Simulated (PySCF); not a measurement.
Compound: C5H6F (doublet state).
Structure used (GFN2-xTB), in Å, numbered top down from 1:
```xyz
12
C5H6F angstrom
C     -1.864    0.287    0.166
C     -0.732   -0.658    0.004
F     -1.109   -1.943   -0.250
C      0.582   -0.376    0.083
C      1.893   -0.711    0.042
C      1.585    0.712    0.312
H     -1.486    1.284    0.367
H     -2.509   -0.030    0.987
H     -2.475    0.306   -0.739
H      2.650   -1.440   -0.084
H      1.749    1.456   -0.463
H      1.717    1.112    1.313
```

The hyperfine couplings belong to this conformer and change with its torsions.

Identity: `C[C](F)C1=CC1` [radical].

Level of theory: PySCF, UKS B3LYP, pcH-1 on C F H, non-relativistic, mean-field spin-orbit, GIAO. The structure is a single GFN2-xTB conformer in the gas phase; no vibrational or solvent corrections. The geometry wasn't refined by DFT: couplings that depend on bond lengths, twists or pyramidal angles can differ widely from those at the functional's own minimum. No stability test was run, so a lower SCF solution isn't excluded. ⟨S²⟩ is 0.774 where a pure state has 0.75.

The largest Mulliken spin populations are on C5 (+0.70), C2 (+0.50) and C4 (-0.22). The positive populations add up to 1.33 and the negative ones to -0.33, together 2S = 1. The angles at C5 add up to 360.0°, so it is planar; its axial dipolar tensor and the negative coupling of its proton fit spin in a p orbital normal to that plane.

Q: McConnell's relation a(H) = Q·ρ ties the coupling of a proton on a planar π carbon to the spin population of that carbon. What Q do the computed values give?

A: 
| H | C | ρ(C) | a(H) (G) | a/ρ (G) |
| --- | --- | --- | --- | --- |
| H10 | C5 | +0.701 | -18.14 | -25.9 |

One proton gives one ratio, Q = -25.9 G, and no test of linearity. In McConnell's picture π spin on carbon polarises the C–H bond and leaves opposite spin at the proton, which makes Q negative, as found here.

Couplings in gauss use g_iso = 2.0033.

The SMILES draws the unpaired electron on C2; the largest computed Mulliken spin population is on C5 (0.70 against 0.50).

Timing: the PySCF run behind this (12 atoms in its input) took 26 s of wall time on one thread of Arm Neoverse V2, with a peak memory of 0.8 GiB. The host was shared with other jobs, which can slow a run.
